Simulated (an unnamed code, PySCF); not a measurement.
Species: Si$_{2}$H$_{3}$ (charge 0, doublet). It need not be the lowest isomer of its formula. 
Structure (B3LYP-D3(BJ)/def2-TZVP (unnamed code) minimum search):
SMILES: [SiH]=[SiH2]
```xyz
5

Si    -1.2264     0.1449    -0.1145
Si     1.0462    -0.0389     0.0964
H     -1.3325    -1.3477     0.1685
H      1.8899    -1.2636     0.0402
H      1.9663     1.1277     0.0447
```
Charge 0, spin multiplicity 2.
Markedly spin-contaminated UHF reference, which strains HF, MP2 and, less, CCSD(T): [SiH]=[SiH2]. High T1 diagnostic, so coupled cluster is less sure: [SiH]=[SiH2].

Wanted: enthalpy of formation at 298 K (from the atomisation energy, B3LYP-D3(BJ)/def2-TZVP harmonic zero-point and thermal terms from PySCF, and the atoms' enthalpies of formation in the G2/97 table, which holds older values for B and Si; no spin-orbit terms, and no core term in the frozen-core levels), in kcal/mol. Valence correlation only, unless marked. Open shells are spin-unrestricted. Spin-orbit coupling is left out. Non-relativistic. The coupled-cluster limit lacks core correlation, which all-electron functionals hold. Basis-set limits of correlation are two-point, X^-3; Hartree-Fock from the larger set.

```json
[
 {"level": "HF/6-31G*", "program": "unnamed code", "enthalpy of formation at 298 K (kcal/mol)": "178.0"},
 {"level": "revPBE/def2-TZVPD", "program": "unnamed code", "enthalpy of formation at 298 K (kcal/mol)": "101.7"}
]
```

**Question.** What does CCSD(T)/CBS(cc-pV(T+d)Z,cc-pV(Q+d)Z) (unnamed code) give?

**Answer.** 93.0 kcal/mol
